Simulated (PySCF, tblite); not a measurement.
# C3H3N3: protonation

Aim: compute the protonation of C3H3N3 (`c1ncncn1`).

Programs: tblite 0.8.0 and PySCF 2.14.0, with routines of our own; each step states its level. All values are computed. Atoms count from 0.

## Step 1: The system as given

9 atoms, charge 0, multiplicity 1; geometry from: start built from the parent or by distance geometry.

## Step 2: Geometry optimisation with GFN2-xTB

What the job is given:

```
{"job": {"kind": "relax", "xc": "GFN2-xTB", "basis": "xTB"}, "charge": 0, "multiplicity": 1}
C      1.249800    -0.584200     0.071300
N      0.097500    -1.300700    -0.073400
C     -1.107700    -0.779100    -0.079500
N     -1.220000     0.573600    -0.002800
C     -0.121400     1.347000     0.159400
N      1.091500     0.758800     0.166600
H      2.225800    -1.006900     0.091400
H     -1.980100    -1.417100    -0.182700
H     -0.208200     2.420700     0.226700
```

On the command line:

```bash
$ OMP_NUM_THREADS=1 python redox_run.py task.json out
```

The driver reads the jobs from task.json and runs them one after another.

What it wrote:

```text
step      E/eV     max force
  0    -453.74243    5.201
  1    -454.18377    1.626
  2    -454.27825    1.184
  3    -454.35849    0.420
  4    -454.36434    0.143
  5    -454.36517    0.054
  6    -454.36544    0.048
  7    -454.36577    0.039
  8    -454.36589    0.031
  9    -454.36600    0.028
 10    -454.36604    0.020
 11    -454.36606    0.012
 12    -454.36607    0.013
 13    -454.36608    0.012
 14    -454.36608    0.009
```

Along the way:

| step | energy from step 0 (eV) | largest force (eV/Å) |
| --- | --- | --- |
| 0 | 0.0000 | 5.2011 |
| 1 | -0.4413 | 1.6265 |
| 2 | -0.5358 | 1.1842 |
| 3 | -0.6161 | 0.4204 |
| 4 | -0.6219 | 0.1428 |
| 5 | -0.6227 | 0.0538 |
| 6 | -0.6230 | 0.0478 |
| 7 | -0.6233 | 0.0395 |
| 8 | -0.6235 | 0.0306 |
| 9 | -0.6236 | 0.0279 |
| 10 | -0.6236 | 0.0199 |
| 11 | -0.6236 | 0.0124 |
| 12 | -0.6236 | 0.0125 |
| 13 | -0.6236 | 0.0120 |
| 14 | -0.6236 | 0.0087 |

Close pairs (by a distance rule), those that changed most:

| bond | before (Å) | after (Å) | change (Å) |
| --- | --- | --- | --- |
| C0–N1 | 1.365 | 1.322 | -0.042 |
| C2–N3 | 1.360 | 1.322 | -0.037 |
| C0–N5 | 1.356 | 1.322 | -0.033 |
| N3–C4 | 1.353 | 1.322 | -0.031 |
| C4–N5 | 1.348 | 1.322 | -0.026 |
| C0–H6 | 1.064 | 1.083 | +0.019 |
| N1–C2 | 1.313 | 1.322 | +0.009 |
| C4–H8 | 1.079 | 1.083 | +0.004 |

The next job starts from the end point, and lists it.

## Step 3: Harmonic vibrations with GFN2-xTB

What the job is given:

```
{"job": {"kind": "ir", "xc": "GFN2-xTB", "basis": "xTB"}, "charge": 0, "multiplicity": 1}
C      1.169782    -0.539443     0.066364
N      0.128688    -1.344234    -0.063039
C     -1.044485    -0.734528    -0.080974
N     -1.226552     0.571654     0.013623
C     -0.115930     1.277983     0.139683
N      1.107275     0.776886     0.174521
H      2.152191    -0.994755     0.085871
H     -1.926685    -1.354606    -0.180585
H     -0.217162     2.353031     0.221416
```

What it wrote:

```text
mode    cm-1     km/mol
  1     270.5      0.00
  2     270.8      0.00
  3     647.8     22.43
  4     647.9     22.62
  5     713.6     29.38
  6     835.8     14.89
  7     941.5      0.00
  8     941.6      0.00
  9    1053.2      0.00
 10    1117.8      0.00
 11    1166.7      1.98
 12    1167.0      1.88
 13    1170.0      0.00
 14    1249.1      0.01
 15    1371.2      6.95
 16    1371.5      6.89
 17    1554.5    213.43
 18    1554.6    213.15
 19    3054.1     20.39
 20    3054.6     19.13
 21    3055.2      5.08
ZPE 162.746  H(298)-E 176.874  G(298)-E 94.786 kJ/mol  S 275.32 J/(mol K)
```

Which atoms move in the most intense modes:

| cm⁻¹ | km/mol | atoms |
| --- | --- | --- |
| 648 | 22.4 | N3 25 %, N1 24 %, C0 20 %, C4 18 % |
| 648 | 22.6 | N5 31 %, C2 24 %, N1 12 %, N3 10 % |
| 714 | 29.4 | H8 18 %, H7 18 %, H6 18 %, N1 10 % |
| 836 | 14.9 | H8 14 %, H7 14 %, H6 14 %, C4 13 % |
| 1554 | 213.4 | C2 30 %, C4 29 %, N5 14 %, N1 14 % |
| 1555 | 213.2 | C0 39 %, N3 16 %, C4 12 %, C2 11 % |
| 3054 | 20.4 | H6 84 % |
| 3055 | 19.1 | H7 72 %, H8 18 % |

## Step 4: Optimising the geometry at PBE0-D3(BJ)/def2-SVP

Settings changed since step 3:

```diff
@@ -1,2 +1,2 @@
-{"job": {"kind": "ir", "xc": "GFN2-xTB", "basis": "xTB"}, "charge": 0, "multiplicity": 1}
+{"job": {"xc": "PBE0", "basis": "def2-SVP", "d3": "d3bj", "grid": 1, "kind": "geom"}, "charge": 0, "multiplicity": 1}
 C      1.169782    -0.539443     0.066364
```

What it wrote:

```text
step   0  E = -279.84288347  max force = 0.010255
step   1  E = -279.84364785  max force = 0.001540
step   2  E = -279.84365319  max force = 0.000195
optimisation converged
```

It took 9.5 s on 1 thread of Intel Xeon at 2.80GHz, shared host.

The steps of the relaxation:

| step | energy from step 0 (eV) | largest force component (eV/Å) |
| --- | --- | --- |
| 0 | 0.0000 | 0.5273 |
| 1 | -0.0208 | 0.0792 |
| 2 | -0.0209 | 0.0100 |

Distances of close pairs at the start and the end, largest changes first:

| bond | before (Å) | after (Å) | change (Å) |
| --- | --- | --- | --- |
| C4–H8 | 1.083 | 1.097 | +0.014 |
| C2–H7 | 1.083 | 1.097 | +0.014 |
| C0–H6 | 1.083 | 1.097 | +0.014 |
| C2–N3 | 1.322 | 1.329 | +0.007 |
| C0–N5 | 1.322 | 1.329 | +0.007 |
| C0–N1 | 1.322 | 1.329 | +0.007 |
| N1–C2 | 1.322 | 1.330 | +0.007 |
| N3–C4 | 1.322 | 1.329 | +0.007 |

The final coordinates are the input of the step that follows.

| at the end point | value |
| --- | --- |
| point group (found at 0.08 Å tolerance) | D3h |
| rotational constants (GHz, main isotopes) | 6.500, 6.500, 3.250 |
| dipole moment (D) | 0.00 |

## Step 5: Single point (C₃H₃N₃): PBE0-D3(BJ)/def2-TZVP

Geometry: PBE0-D3(BJ)/def2-SVP.

What the job is given:

```
{"job": {"kind": "sp", "xc": "PBE0", "basis": "def2-TZVP", "d3": "d3bj", "grid": 2}, "charge": 0, "multiplicity": 1}
C      1.174586    -0.540681     0.071799
N      0.131067    -1.353806    -0.060156
C     -1.047398    -0.738843    -0.085074
N     -1.235253     0.573889     0.009202
C     -0.118078     1.282778     0.138625
N      1.113370     0.783298     0.176079
H      2.170093    -1.001231     0.096783
H     -1.940092    -1.367673    -0.192341
H     -0.221102     2.371966     0.221468
```

What it wrote:

```text
coarse grid: 8304 points
cycle   1  E = -280.1252355462  dE =  1.150e+00  |g| = 4.393e-01  |ddm| = 2.488e+00
cycle   2  E = -280.0877097180  dE =  3.753e-02  |g| = 6.357e-01  |ddm| = 6.181e-01
cycle   3  E = -280.1678037431  dE = -8.009e-02  |g| = 3.326e-02  |ddm| = 3.493e-01
cycle   4  E = -280.1679993077  dE = -1.956e-04  |g| = 1.114e-02  |ddm| = 3.262e-02
cycle   5  E = -280.1680215113  dE = -2.220e-05  |g| = 2.707e-03  |ddm| = 8.746e-03
cycle   6  E = -280.1680231110  dE = -1.600e-06  |g| = 1.039e-03  |ddm| = 2.993e-03
final grid: 82720 points
cycle   7  E = -280.1531769116  dE = -5.050e-05  |g| = 5.201e-03  |ddm| = 4.826e-02
cycle   8  E = -280.1531761949  dE =  7.167e-07  |g| = 5.511e-03  |ddm| = 9.743e-03
cycle   9  E = -280.1531825798  dE = -6.385e-06  |g| = 1.174e-03  |ddm| = 4.753e-03
cycle  10  E = -280.1531828574  dE = -2.776e-07  |g| = 4.029e-04  |ddm| = 9.209e-04
cycle  11  E = -280.1531828905  dE = -3.310e-08  |g| = 1.593e-04  |ddm| = 3.105e-04
cycle  12  E = -280.1531828956  dE = -5.104e-09  |g| = 2.507e-05  |ddm| = 9.318e-05
converged SCF energy = -280.1531828956
```

Wall time 8.2 s (1 thread of Intel Xeon at 2.80GHz, shared host); peak memory 0.64 GiB.

## Step 6: Relaxing the molecule with GFN2-xTB

This step treats C₃H₄N₃+, `c1nc[nH+]cn1`.

What the job is given:

```
{"job": {"kind": "relax", "xc": "GFN2-xTB", "basis": "xTB"}, "charge": 1, "multiplicity": 1}
C      1.190800    -0.546800     0.066500
N      0.120300    -1.345200    -0.083200
C     -1.029900    -0.746500    -0.081900
N     -1.237700     0.588500    -0.011400
C     -0.121300     1.278900     0.150000
N      1.102400     0.781600     0.167300
H      2.170500    -0.995400     0.085800
H     -1.928600    -1.358700    -0.187300
H     -0.212100     2.365100     0.220200
H      0.131300    -1.822900     0.874600
```

What it wrote:

```text
step      E/eV     max force
  0    -454.19890    5.284
  1    -454.60375    2.635
  2    -454.81561    2.211
  3    -455.29585    2.425
  4    -455.49528    1.895
  5    -455.64153    0.983
  6    -455.74656    0.721
  7    -455.79204    0.570
  8    -455.80151    0.271
  9    -455.80640    0.201
 10    -455.81035    0.227
 11    -455.81684    0.219
 12    -455.82293    0.293
 13    -455.83478    0.388
 14    -455.84891    0.547
 15    -455.86386    0.566
 16    -455.87556    0.361
 17    -455.88301    0.280
 18    -455.89055    0.258
 19    -455.89697    0.192
 20    -455.89899    0.088
 21    -455.89949    0.069
 22    -455.89996    0.069
 23    -455.90035    0.055
 24    -455.90062    0.051
 25    -455.90079    0.038
 26    -455.90092    0.034
 27    -455.90102    0.023
 28    -455.90106    0.014
 29    -455.90108    0.016
 30    -455.90110    0.013
 31    -455.90112    0.015
 32    -455.90113    0.011
 33    -455.90114    0.010
```

Step by step: (not every step is listed)

| step | energy from step 0 (eV) | largest force (eV/Å) |
| --- | --- | --- |
| 0 | 0.0000 | 5.2840 |
| 1 | -0.4049 | 2.6348 |
| 2 | -0.6167 | 2.2109 |
| 3 | -1.0969 | 2.4250 |
| 4 | -1.2964 | 1.8954 |
| 5 | -1.4426 | 0.9833 |
| 6 | -1.5477 | 0.7214 |
| 7 | -1.5931 | 0.5703 |
| 8 | -1.6026 | 0.2709 |
| 10 | -1.6115 | 0.2266 |
| 12 | -1.6240 | 0.2928 |
| 14 | -1.6500 | 0.5466 |
| 16 | -1.6767 | 0.3610 |
| 18 | -1.6917 | 0.2579 |
| 20 | -1.7001 | 0.0880 |
| 22 | -1.7011 | 0.0695 |
| 24 | -1.7017 | 0.0507 |
| 26 | -1.7020 | 0.0336 |
| 28 | -1.7022 | 0.0143 |
| 29 | -1.7022 | 0.0161 |
| 30 | -1.7022 | 0.0134 |
| 31 | -1.7022 | 0.0149 |
| 32 | -1.7022 | 0.0106 |
| 33 | -1.7022 | 0.0102 |

Close pairs (by a distance rule), those that changed most:

| bond | before (Å) | after (Å) | change (Å) |
| --- | --- | --- | --- |
| N1–C2 | 1.297 | 1.349 | +0.052 |
| C2–N3 | 1.353 | 1.301 | -0.052 |
| N1–H9 | 1.070 | 1.021 | -0.049 |
| C0–N5 | 1.335 | 1.301 | -0.034 |
| C4–H8 | 1.092 | 1.084 | -0.008 |
| C2–H7 | 1.093 | 1.085 | -0.007 |
| C0–H6 | 1.078 | 1.085 | +0.007 |
| C4–N5 | 1.321 | 1.328 | +0.007 |

The final coordinates are the input of the step that follows.

## Step 7: Infrared spectrum with GFN2-xTB

What the job is given:

```
{"job": {"kind": "ir", "xc": "GFN2-xTB", "basis": "xTB"}, "charge": 1, "multiplicity": 1}
C      1.203184    -0.480672     0.219807
N      0.113249    -1.274699     0.179235
C     -1.096306    -0.688360     0.064290
N     -1.221610     0.604844    -0.005189
C     -0.112151     1.332852     0.037079
N      1.105171     0.814721     0.147630
H      2.187558    -0.926544     0.315185
H     -1.988821    -1.304287     0.027908
H     -0.205830     2.411570    -0.021518
H      0.201221    -2.290633     0.236248
```

What it wrote:

```text
mode    cm-1     km/mol
  1     181.9     20.30
  2     260.8      0.00
  3     621.2     16.45
  4     638.6      7.91
  5     661.9     92.09
  6     786.5     27.92
  7     875.2     16.13
  8     912.9      0.00
  9     947.8      0.82
 10    1023.0      6.66
 11    1084.2     31.61
 12    1084.4     12.21
 13    1138.6      0.08
 14    1171.8      5.32
 15    1183.0      0.98
 16    1226.9      6.59
 17    1333.6      3.45
 18    1419.7      6.28
 19    1490.9    198.85
 20    1562.7    214.93
 21    3038.9     41.78
 22    3042.1     17.66
 23    3053.9     35.35
 24    3274.6    130.52
ZPE 191.494  H(298)-E 206.404  G(298)-E 119.910 kJ/mol  S 290.10 J/(mol K)
```

Which atoms move in the most intense modes:

| cm⁻¹ | km/mol | atoms |
| --- | --- | --- |
| 662 | 92.1 | H8 18 %, N1 17 %, H6 16 %, H7 16 % |
| 786 | 27.9 | H9 57 % |
| 1084 | 31.6 | H9 31 %, H8 18 %, C0 13 %, C4 11 % |
| 1491 | 198.8 | C4 36 %, N1 21 %, N5 12 %, N3 12 % |
| 1563 | 214.9 | C0 25 %, C2 25 %, N5 22 %, N3 22 % |
| 3039 | 41.8 | H7 73 %, H6 20 % |
| 3054 | 35.4 | H8 92 % |
| 3275 | 130.5 | H9 93 % |

## Step 8: Geometry optimisation at PBE0-D3(BJ)/def2-SVP

This step treats C3H4N3+, `c1nc[nH+]cn1`.

Settings changed since step 7:

```diff
@@ -1,2 +1,2 @@
-{"job": {"kind": "ir", "xc": "GFN2-xTB", "basis": "xTB"}, "charge": 1, "multiplicity": 1}
+{"job": {"xc": "PBE0", "basis": "def2-SVP", "d3": "d3bj", "grid": 1, "kind": "geom"}, "charge": 1, "multiplicity": 1}
 C      1.203184    -0.480672     0.219807
```

What it wrote:

```text
step   0  E = -280.17838875  max force = 0.008891
step   1  E = -280.17943856  max force = 0.004176
step   2  E = -280.17947353  max force = 0.000352
step   3  E = -280.17947383  max force = 0.000061
optimisation converged
```

Run time: 13 s. Hardware: 1 thread of Intel Xeon at 2.80GHz, shared host.

The steps of the relaxation:

| step | energy from step 0 (eV) | largest force component (eV/Å) |
| --- | --- | --- |
| 0 | 0.0000 | 0.4572 |
| 1 | -0.0286 | 0.2147 |
| 2 | -0.0295 | 0.0181 |
| 3 | -0.0295 | 0.0031 |

Close pairs (by a distance rule), those that changed most:

| bond | before (Å) | after (Å) | change (Å) |
| --- | --- | --- | --- |
| C4–H8 | 1.084 | 1.096 | +0.012 |
| C0–H6 | 1.085 | 1.097 | +0.012 |
| C2–H7 | 1.085 | 1.097 | +0.012 |
| C4–N5 | 1.328 | 1.336 | +0.008 |
| N3–C4 | 1.328 | 1.336 | +0.008 |
| C2–N3 | 1.301 | 1.306 | +0.005 |
| C0–N5 | 1.301 | 1.306 | +0.005 |
| N1–H9 | 1.021 | 1.024 | +0.002 |

The end geometry stands in the next job.

| at the end point | value |
| --- | --- |
| point group (found at 0.08 Å tolerance) | C2v |
| rotational constants (GHz, main isotopes) | 6.272, 6.245, 3.129 |

## Step 9: Single point (C3H4N3+): PBE0-D3(BJ)/def2-TZVP

Geometry: PBE0-D3(BJ)/def2-SVP.

What the job is given:

```
{"job": {"kind": "sp", "xc": "PBE0", "basis": "def2-TZVP", "d3": "d3bj", "grid": 2}, "charge": 1, "multiplicity": 1}
C      1.213166    -0.474190     0.219827
N      0.111827    -1.255754     0.182979
C     -1.106650    -0.684436     0.064996
N     -1.237302     0.612805    -0.011812
C     -0.112819     1.333042     0.032965
N      1.118292     0.826285     0.145525
H      2.188903    -0.965609     0.314344
H     -1.982469    -1.343664     0.035972
H     -0.207557     2.423669    -0.027838
H      0.200005    -2.273922     0.243810
```

What it wrote:

```text
coarse grid: 8928 points
cycle   1  E = -280.4369627344  dE =  1.531e+00  |g| = 5.099e-01  |ddm| = 2.507e+00
cycle   2  E = -280.3393518690  dE =  9.761e-02  |g| = 8.581e-01  |ddm| = 8.678e-01
cycle   3  E = -280.5006762489  dE = -1.613e-01  |g| = 1.198e-01  |ddm| = 5.209e-01
cycle   4  E = -280.5031695598  dE = -2.493e-03  |g| = 5.438e-02  |ddm| = 9.679e-02
cycle   5  E = -280.5038518141  dE = -6.823e-04  |g| = 1.515e-02  |ddm| = 3.833e-02
cycle   6  E = -280.5039003018  dE = -4.849e-05  |g| = 2.456e-03  |ddm| = 9.359e-03
cycle   7  E = -280.5039018034  dE = -1.502e-06  |g| = 3.876e-04  |ddm| = 1.905e-03
final grid: 88088 points
cycle   8  E = -280.4878267323  dE = -5.660e-05  |g| = 5.764e-03  |ddm| = 4.860e-02
cycle   9  E = -280.4878262847  dE =  4.476e-07  |g| = 6.068e-03  |ddm| = 7.581e-03
cycle  10  E = -280.4878337117  dE = -7.427e-06  |g| = 1.036e-03  |ddm| = 3.752e-03
cycle  11  E = -280.4878339205  dE = -2.088e-07  |g| = 3.599e-04  |ddm| = 7.278e-04
cycle  12  E = -280.4878339453  dE = -2.482e-08  |g| = 1.379e-04  |ddm| = 2.464e-04
cycle  13  E = -280.4878339491  dE = -3.815e-09  |g| = 3.962e-05  |ddm| = 8.805e-05
converged SCF energy = -280.4878339491
```

Run time: 9.1 s. Hardware: 1 thread of Intel Xeon at 2.80GHz, shared host; peak memory 0.65 GiB.

## Step 10: Single point (C₃H₃N₃): PBE0-D3(BJ)/def2-TZVP in 1,4-dioxane

Geometry: PBE0-D3(BJ)/def2-SVP.

What the job is given:

```
{"job": {"kind": "sp", "xc": "PBE0", "basis": "def2-TZVP", "d3": "d3bj", "grid": 2, "solvent": "1,4-dioxane"}, "charge": 0, "multiplicity": 1}
C      1.174586    -0.540681     0.071799
N      0.131067    -1.353806    -0.060156
C     -1.047398    -0.738843    -0.085074
N     -1.235253     0.573889     0.009202
C     -0.118078     1.282778     0.138625
N      1.113370     0.783298     0.176079
H      2.170093    -1.001231     0.096783
H     -1.940092    -1.367673    -0.192341
H     -0.221102     2.371966     0.221468
```

What it wrote:

```text
final grid: 82720 points
cycle   1  E = -280.1570804033  dE = -1.466e-04  |g| = 1.034e-02  |ddm| = 9.132e-02
cycle   2  E = -280.1570613039  dE =  1.910e-05  |g| = 1.472e-02  |ddm| = 2.033e-02
cycle   3  E = -280.1571040614  dE = -4.276e-05  |g| = 8.311e-04  |ddm| = 7.955e-03
cycle   4  E = -280.1571042143  dE = -1.529e-07  |g| = 1.647e-04  |ddm| = 1.282e-03
cycle   5  E = -280.1571042237  dE = -9.453e-09  |g| = 5.851e-05  |ddm| = 5.248e-04
converged SCF energy = -280.1571042237
```

It took 5.9 s on 1 thread of Intel Xeon at 2.80GHz, shared host; peak memory 0.66 GiB.

## Step 11: Single point (C₃H₄N₃+): PBE0-D3(BJ)/def2-TZVP in 1,4-dioxane

Geometry: PBE0-D3(BJ)/def2-SVP.

What the job is given:

```
{"job": {"kind": "sp", "xc": "PBE0", "basis": "def2-TZVP", "d3": "d3bj", "grid": 2, "solvent": "1,4-dioxane"}, "charge": 1, "multiplicity": 1}
C      1.213166    -0.474190     0.219827
N      0.111827    -1.255754     0.182979
C     -1.106650    -0.684436     0.064996
N     -1.237302     0.612805    -0.011812
C     -0.112819     1.333042     0.032965
N      1.118292     0.826285     0.145525
H      2.188903    -0.965609     0.314344
H     -1.982469    -1.343664     0.035972
H     -0.207557     2.423669    -0.027838
H      0.200005    -2.273922     0.243810
```

What it wrote:

```text
final grid: 88088 points
cycle   1  E = -280.5450659066  dE = -2.135e-04  |g| = 3.924e-02  |ddm| = 1.360e-01
cycle   2  E = -280.5441486703  dE =  9.172e-04  |g| = 7.499e-02  |ddm| = 6.847e-02
cycle   3  E = -280.5454662083  dE = -1.318e-03  |g| = 2.199e-03  |ddm| = 4.087e-02
cycle   4  E = -280.5454674246  dE = -1.216e-06  |g| = 6.238e-04  |ddm| = 1.979e-03
cycle   5  E = -280.5454674828  dE = -5.818e-08  |g| = 2.985e-04  |ddm| = 5.455e-04
cycle   6  E = -280.5454675013  dE = -1.851e-08  |g| = 3.488e-05  |ddm| = 2.084e-04
cycle   7  E = -280.5454675016  dE = -2.585e-10  |g| = 9.285e-06  |ddm| = 3.391e-05
converged SCF energy = -280.5454675016
```

Run time: 8.5 s. Hardware: 1 thread of Intel Xeon at 2.80GHz, shared host; peak memory 0.69 GiB.

## Step 12: Protonation: PBE0-D3(BJ)/def2-TZVP

This step combines the energies above: geometries from PBE0-D3(BJ)/def2-SVP, zero-point and thermal terms from GFN2-xTB.

What the job is given:

```
{"job": {"kind": "pa", "geom": {"xc": "PBE0", "basis": "def2-SVP", "d3": "d3bj", "grid": 1}, "level": {"xc": "PBE0", "basis": "def2-TZVP", "d3": "d3bj", "solvents": ["1,4-dioxane"]}}, "charge": 0, "multiplicity": 1}
C      1.174586    -0.540681     0.071799
N      0.131067    -1.353806    -0.060156
C     -1.047398    -0.738843    -0.085074
N     -1.235253     0.573889     0.009202
C     -0.118078     1.282778     0.138625
N      1.113370     0.783298     0.176079
H      2.170093    -1.001231     0.096783
H     -1.940092    -1.367673    -0.192341
H     -0.221102     2.371966     0.221468
```

Output (the driver's rows laid out field by field):

```text
protonation site by site, PBE0-D3(BJ)/def2-TZVP // PBE0-D3(BJ)/def2-SVP

row 1
  formula                 C3H4N3
  charge                  1
  multiplicity            1
  smiles                  c1nc[nH+]cn1
  kept                    yes
  pieces                  1
  point_group             C2v
  atom                    1
  element                 N
  electronic              878.63
  enthalpy                855.29
  free_energy             827.2
  solution                1,4-dioxane 968.22
  share_gas               1.0
  share_solution          1,4-dioxane 1.0
```

It took 56 s on 1 thread of Intel Xeon at 2.80GHz, shared host; peak memory 0.69 GiB.

Energy given off on adding a proton (kJ/mol, gas phase, 298 K for the thermal columns):

| site | product | electronic | enthalpy | free energy |
| --- | --- | --- | --- | --- |
| N1 | c1nc[nH+]cn1 | 878.6 | 855.3 | 827.2 |

Free energies in a continuum (kJ/mol, same sign; the bare proton is left unsolvated, so these are no solution acidities or basicities): 1,4-dioxane: N1 968.2.

## Step 13: Single point (C₃H₃N₃): LC-wPBE/def2-TZVP

Geometry: PBE0-D3(BJ)/def2-SVP.

Settings changed since step 12:

```diff
@@ -1,2 +1,2 @@
-{"job": {"kind": "pa", "geom": {"xc": "PBE0", "basis": "def2-SVP", "d3": "d3bj", "grid": 1}, "level": {"xc": "PBE0", "basis": "def2-TZVP", "d3": "d3bj", "solvents": ["1,4-dioxane"]}}, "charge": 0, "multiplicity": 1}
+{"job": {"kind": "sp", "xc": "LC-wPBE", "basis": "def2-TZVP", "grid": 2}, "charge": 0, "multiplicity": 1}
 C      1.174586    -0.540681     0.071799
```

What it wrote:

```text
coarse grid: 8304 points
cycle   1  E = -280.1988093702  dE =  1.424e+00  |g| = 6.080e-01  |ddm| = 2.472e+00
cycle   2  E = -280.2300096752  dE = -3.120e-02  |g| = 5.666e-01  |ddm| = 5.952e-01
cycle   3  E = -280.2860394492  dE = -5.603e-02  |g| = 4.058e-02  |ddm| = 2.598e-01
cycle   4  E = -280.2866040994  dE = -5.647e-04  |g| = 2.048e-02  |ddm| = 7.518e-02
cycle   5  E = -280.2867201038  dE = -1.160e-04  |g| = 4.880e-03  |ddm| = 2.517e-02
cycle   6  E = -280.2867340487  dE = -1.394e-05  |g| = 1.912e-03  |ddm| = 1.213e-02
cycle   7  E = -280.2867361512  dE = -2.102e-06  |g| = 4.286e-04  |ddm| = 3.853e-03
final grid: 82720 points
cycle   8  E = -280.2667334067  dE = -6.902e-05  |g| = 5.751e-03  |ddm| = 4.099e-02
cycle   9  E = -280.2667358416  dE = -2.435e-06  |g| = 4.355e-03  |ddm| = 6.777e-03
cycle  10  E = -280.2667391012  dE = -3.260e-06  |g| = 5.782e-04  |ddm| = 2.363e-03
cycle  11  E = -280.2667391865  dE = -8.531e-08  |g| = 2.490e-04  |ddm| = 5.356e-04
cycle  12  E = -280.2667392018  dE = -1.527e-08  |g| = 7.703e-05  |ddm| = 2.043e-04
cycle  13  E = -280.2667392038  dE = -1.938e-09  |g| = 4.054e-05  |ddm| = 8.181e-05
converged SCF energy = -280.2667392038
```

It took 19 s on 1 thread of Intel Xeon at 2.80GHz, shared host; peak memory 0.61 GiB.

[end of part 1 of 4]
